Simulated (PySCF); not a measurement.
Gas-phase reaction: t-C₂H₂Cl₂ + 4 Cl₂ ⇌ 2 CCl₄ + 2 HCl

Computed with PySCF and rigid-rotor harmonic-oscillator thermochemistry at 1 bar. † marks an energy on the PBE0/def2-TZVP geometry and frequencies; other levels use their own. All species are closed-shell singlets.

```json
[
 {"level": "HF/def2-TZVP†", "ΔH°(298 K), kJ": "-317"},
 {"level": "M06-2X/def2-TZVP†", "ΔH°(298 K), kJ": "[?]"},
 {"level": "PBE0/def2-QZVP†", "ΔH°(298 K), kJ": "[?]"},
 {"level": "PBE0/def2-SVP†", "ΔH°(298 K), kJ": "[?]"},
 {"level": "PBE0/def2-TZVP", "ΔH°(298 K), kJ": "-360"},
 {"level": "LDA/def2-TZVP†", "ΔH°(298 K), kJ": "-421"},
 {"level": "ωB97M-V/def2-TZVP†", "ΔH°(298 K), kJ": "-376"},
 {"level": "ωB97X-V/def2-TZVP†", "ΔH°(298 K), kJ": "[?]"}
]
```

**Question.** What belongs in the gaps?

**Answer.** 
- M06-2X/def2-TZVP†, ΔH°(298 K), kJ: -358
- PBE0/def2-QZVP†, ΔH°(298 K), kJ: -354
- PBE0/def2-SVP†, ΔH°(298 K), kJ: -431
- ωB97X-V/def2-TZVP†, ΔH°(298 K), kJ: -386
